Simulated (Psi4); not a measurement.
# B3LYP/def2-SVP (sweep point 2) run of C2H4B− (SMILES [BH3-]C#C)

What is the vertical electron affinity of C2H4B− at B3LYP/def2-SVP (sweep point 2)? 

Program for the calculation: Psi4 1.11.

**1. The molecule**

C2H4B−: 7 atoms, total charge -1, spin state singlet. As SMILES, `[BH3-]C#C`. The shape is that of a GFN2-xTB optimisation.

Bond lengths: B1–C2 1.574 Å, C2–C3 1.205 Å, B1–H4 1.231 Å, B1–H5 1.231 Å, B1–H6 1.231 Å, C3–H7 1.061 Å. Angles: B1–C2–C3 179.6°, C2–B1–H4 109.5°, C2–B1–H5 109.5°, C2–B1–H6 109.4°, C2–C3–H7 179.9°, H4–B1–H5 109.4°, H4–B1–H6 109.5°, H5–B1–H6 109.5°.

**2. The energy at B3LYP/def2-SVP (sweep point 2)**

The input, calc.in:

```
memory 1600 mb

molecule geom {
  -1 1
  B     -0.762590     0.586710    -0.252460
  C      0.441630    -0.346170     0.145280
  C      1.367110    -1.053930     0.452870
  H     -1.743190    -0.103170    -0.531940
  H     -0.449000     1.267510    -1.228590
  H     -1.037060     1.326040     0.692310
  H      2.183100    -1.676990     0.722530
  units angstrom
  symmetry c1
}

set {
  basis def2-SVP
  puream true
  scf_type pk
  dft_radial_points 99
  dft_spherical_points 590
}

e, wfn = energy("b3lyp", return_wfn=True)
print_variables()
```

Started as:

```sh
$ psi4 -i calc.in -o calc.out -n 1
```

calc.out:

```text
[...]
  Running in c1 symmetry.
[...]
  Nuclear repulsion =   51.234109945090509
[...]
  Multiplicity = 1
[...]
  Nalpha       = 11
  Nbeta        = 11
[...]
    Number of basis functions: 62
[...]
   @RKS iter   1:  -102.99491086964616   -4.49968e-01   1.12618e-02 DIIS/ADIIS
[...]
   @RKS iter   8:  -103.35800549873269   -6.45861e-08   5.33134e-07 DIIS
[...]
    Orbital Energies [Eh]
    ---------------------
    Doubly Occupied:
       1A     -9.959442     2A     -9.956642     3A     -6.477370
       4A     -0.518379     5A     -0.344627     6A     -0.285850
       7A     -0.131931     8A     -0.110468     9A     -0.110391
      10A     -0.044312    11A     -0.044302
[...]
  @RKS Final Energy:  -103.35800549873269
   => Energetics <=
    Nuclear Repulsion Energy =             51.2341099450905091
    One-Electron Energy =                -243.5753944854383803
    Two-Electron Energy =                 102.3750246494110741
    DFT Exchange-Correlation Energy =     -13.3917456077958814
    Empirical Dispersion Energy =           0.0000000000000000
    VV10 Nonlocal Energy =                  0.0000000000000000
    Total Energy =                       -103.3580054987326946
[...]
 Multipole Moments:
 ------------------------------------------------------------------------------------
     Multipole            Electronic (a.u.)      Nuclear  (a.u.)        Total (a.u.)
 ------------------------------------------------------------------------------------
 L = 1.  Multiply by 2.5417464519 to convert [e a0] to [Debye]
 Dipole X            :          2.3943339           -1.1312279            1.2631060
 Dipole Y            :         -1.8581388            0.8850202           -0.9731187
 Dipole Z            :          0.7908919           -0.3733886            0.4175033
 Magnitude           :                                                    1.6482432
[...]
```

Wall time 9.3 s (1 thread of Intel Xeon Platinum 8375C at 2.90GHz (Ice Lake), shared host); peak memory 0.86 GiB.

**3. Doublet [C2H4B]2−, same level**

The input, input.in:

```
memory 1600 mb

molecule {
  -2 2
  B     -0.762590     0.586710    -0.252460
  C      0.441630    -0.346170     0.145280
  C      1.367110    -1.053930     0.452870
  H     -1.743190    -0.103170    -0.531940
  H     -0.449000     1.267510    -1.228590
  H     -1.037060     1.326040     0.692310
  H      2.183100    -1.676990     0.722530
  symmetry c1
}

set reference uks
set puream true
set scf_type pk
set dft_radial_points 99
set dft_spherical_points 590
set maxiter 100

e, wfn = energy('b3lyp/def2-SVP', return_wfn=True)
print_variables()
```

Started as:

```sh
$ psi4 input.in input.out -n 1
```

input.out:

```text
[...]
  Running in c1 symmetry.
[...]
  Nuclear repulsion =   51.234109945090509
[...]
  Multiplicity = 2
[...]
  Nalpha       = 12
  Nbeta        = 11
[...]
    Number of basis functions: 62
[...]
   @UKS iter   1:  -102.35207579172234    1.92867e-01   1.51418e-02 DIIS/ADIIS
[...]
   @UKS iter  16:  -103.03689553085135   -5.72786e-09   4.55297e-07 DIIS
[...]
   @S^2 Observed:                7.512733534E-01
[...]
    Orbital Energies [Eh]
    ---------------------
    Alpha Occupied:
       1A     -9.746436     2A     -9.731179     3A     -6.334707
       4A     -0.313249     5A     -0.152519     6A     -0.075395
       7A      0.030872     8A      0.044379     9A      0.044442
      10A      0.142399    11A      0.142435    12A      0.409198
    Alpha Virtual:
      13A      0.443547    14A      0.443627    15A      0.466199
      16A      0.524717    17A      0.524832    18A      0.533043
      19A      0.578994    20A      0.620228    21A      0.620281
      22A      0.690031    23A      0.760330    24A      0.906628
      25A      0.906759    26A      0.995004    27A      0.995124
[...]
  @UKS Final Energy:  -103.03689553085135
   => Energetics <=
    Nuclear Repulsion Energy =             51.2341099450905091
    One-Electron Energy =                -247.3116317578574694
    Two-Electron Energy =                 106.6223163193876218
    DFT Exchange-Correlation Energy =     -13.5816900374719935
    Empirical Dispersion Energy =           0.0000000000000000
    VV10 Nonlocal Energy =                  0.0000000000000000
    Total Energy =                       -103.0368955308513534
[...]
 Multipole Moments:
 ------------------------------------------------------------------------------------
     Multipole            Electronic (a.u.)      Nuclear  (a.u.)        Total (a.u.)
 ------------------------------------------------------------------------------------
 L = 1.  Multiply by 2.5417464519 to convert [e a0] to [Debye]
 Dipole X            :         -0.8854200           -1.1312279           -2.0166479
 Dipole Y            :          0.6556352            0.8850202            1.5406553
 Dipole Z            :         -0.2967430           -0.3733886           -0.6701316
 Magnitude           :                                                    2.6247979
[...]
```

Wall time 22 s (1 thread of Intel Xeon Platinum 8375C at 2.90GHz (Ice Lake), shared host); peak memory 0.86 GiB.

**4. What came out**

At B3LYP/def2-SVP (sweep point 2):

| quantity | value |
| --- | --- |
| singlet C2H4B−: total energy | -103.35801 Eh |
| singlet C2H4B−: HOMO energy | -1.21 eV |
| singlet C2H4B−: LUMO energy | 6.77 eV |
| singlet C2H4B−: HOMO–LUMO gap (to an unbound level, set by the basis) | 7.98 eV |
| doublet [C2H4B]2−: total energy | -103.03690 Eh |
| doublet [C2H4B]2−: HOMO energy (highest over α and β) | 11.13 eV |
| doublet [C2H4B]2−: LUMO energy (lowest over α and β) | 12.07 eV |
| doublet [C2H4B]2−: ⟨S²⟩ | 0.751 |
| vertical electron affinity (to the doublet dianion) | -8.738 eV |

**Reading.** The dianion lies 8.74 eV (201 kcal/mol) above the anion: the electron isn't bound at this level, and such a value depends on the basis. Without diffuse functions anions come out too high. The HOMO (doublet [C2H4B]2−) lies at positive energy, 11.13 eV; only total energies tell whether the electron is bound.
